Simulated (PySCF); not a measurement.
Isomers of C3H5F and their computed core-level spectra.

Theory: delta-SCF UKS SCAN, pcX-2 on the ionised atom, pcseg-1 elsewhere, spin-free X2C (PySCF). Geometries: PBE0-D3(BJ)/def2-SVP; isolated species, one conformer each.

Line lists (1s up to Mg, 2p3/2 beyond; areas count atoms within a level, one atom standing for each set equivalent by bonding):
1. C 1s: 291.04 (area 2), 293.11 (area 1) eV; F 1s: 692.60 eV
2. C 1s: 290.45 (area 1), 290.92 (area 1), 293.40 (area 1) eV; F 1s: 692.69 eV
3. C 1s: 290.30 (area 1), 291.41 (area 1), 293.07 (area 1) eV; F 1s: 692.95 eV
4. C 1s: 290.72 (area 1), 291.22 (area 1), 292.67 (area 1) eV; F 1s: 692.99 eV

Structures:
A. `C/C=C/F`
B. `FC1CC1`
C. `C=CCF`
D. `C=C(C)F`

Q: Which list belongs to which compound?

A: 
- 1 = B: no other candidate has these counts of sites. C 1s: 291.04 three-membered-ring carbon (×2), 293.11 sp3 C–F carbon; F 1s: 692.60 alkyl fluorine.
- 2 = C: another candidate has the same counts of sites, so positions decide. C 1s: 290.45 terminal =CH2 carbon, 290.92 alkene CH carbon, 293.40 sp3 C–F carbon; F 1s: 692.69 alkyl fluorine.
- 3 = D: another candidate has the same counts of sites, so positions decide. C 1s: 290.30 terminal =CH2 carbon, 291.41 allylic carbon, 293.07 vinylic C–F carbon; F 1s: 692.95 vinyl fluorine.
- 4 = A: another candidate has the same counts of sites, so positions decide. C 1s: 290.72 alkene CH carbon, 291.22 allylic carbon, 292.67 vinylic C–F carbon; F 1s: 692.99 vinyl fluorine.

Cost: 4 timed runs behind this (inputs of 9 atoms) took 12 to 14 s of wall time each, on one thread of Arm Neoverse V1 (where recorded). Some hosts were shared with other jobs.
